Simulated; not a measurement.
Job for the program: R-PBE/def2-TZVPP on Si2H6 (SMILES [SiH3][SiH3]), a point of a torsion scan.

Input:
```yaml
crystal:
  periodic: [false, false, false]
  atoms:
    - {symbol: Si, position_ang: [-1.14944352, 0.08711264, -0.01186199]}
    - {symbol: Si, position_ang: [1.15264354, -0.04129221, -0.01456875]}
    - {symbol: H, position_ang: [-1.75945756, -0.73642833, -1.06002582]}
    - {symbol: H, position_ang: [-1.63656942, 1.45285400, -0.22694804]}
    - {symbol: H, position_ang: [-1.73562200, -0.36247632, 1.25433764]}
    - {symbol: H, position_ang: [1.77153689, 0.97440118, -0.87155984]}
    - {symbol: H, position_ang: [1.64301482, -1.33716173, -0.49315478]}
    - {symbol: H, position_ang: [1.72649825, 0.14599816, 1.32131620]}
basis:
  gaussian:
    orbitals: def2-TZVPP
hamiltonian:
  xc: {name: PBE}
scf: {lower_state_search: off}
```

Program output:

```
WARN dft: RAYON_NUM_THREADS=2 ignored (pool sized by the plan → 2); use --threads N
Functional definition: PBE
these checks for a lower state are left out or cut short: stability, starts, cluster_reference, orbital_swaps, neighbouring_geometries, increment
integrals: 0.07 GiB planned
930 factors; their error is unknown
mean field: 0.54 GiB planned
mean field evaluation 1: about -15842.9337 eV, gradient 1.9e1 eV
mean field evaluation 2: about -15844.0063 eV, gradient 1.1e1 eV
mean field evaluation 4: about -15844.4086 eV, gradient 4.9e-1 eV
mean field evaluation 8: about -15844.3773 eV, gradient 1.5e-1 eV
mean field evaluation 16: about -15844.3773 eV, gradient 2.7e-6 eV
mean field -15844.37731907 eV, -582.2701267712 hartree, gradient 2.7e-6 eV, S^2 0.000000; 0 other end points of the search recorded, 0 dependent functions left out
reference -15844.37736245 eV, -582.2701283652 hartree; 17, 17 occupied and 151, 151 virtual orbitals, 930 factors
Total energy: -15844.37736245 eV, -582.2701283652 hartree
Checks for a lower state left out: stability, starts, cluster_reference, orbital_swaps, neighbouring_geometries, increment
```

Self-consistency was reached.

Cost: about 1.6 core-seconds (a rough figure).
